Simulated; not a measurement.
System: C$_{2}$H$_{3}$S (charge 0, doublet). It need not be the lowest isomer of its formula. 
Geometry from a B3LYP-D3(BJ)/def2-TZVP optimisation:
SMILES: [CH]1CS1
```xyz
6

C      0.0474    -0.7340    -0.7608
S     -0.0518    -0.0564     0.8225
C     -0.0222     0.7126    -0.8693
H      0.7760    -1.4417    -1.1277
H      0.8631     1.2990    -1.0997
H     -0.9618     1.1741    -1.1517
```
Charge 0, spin multiplicity 2.

Basis-set convergence of Hartree-Fock and CCSD(T) correlation energies (hartree) with the program. Correlated levels leave the core frozen unless marked. Open shells are spin-unrestricted. Spin-orbit coupling is left out. Non-relativistic.

| basis | functions | E(HF) | E(corr, CCSD(T)) |
|---|---|---|---|
| cc-pV(D+d)Z | 66 | -474.93802 | -0.43611 |
| cc-pV(T+d)Z | 141 | ___ | ___ |

Question: What belongs in the gaps?

Answer: 
- cc-pV(T+d)Z, E(HF): -474.97450
- cc-pV(T+d)Z, E(corr, CCSD(T)): -0.53813
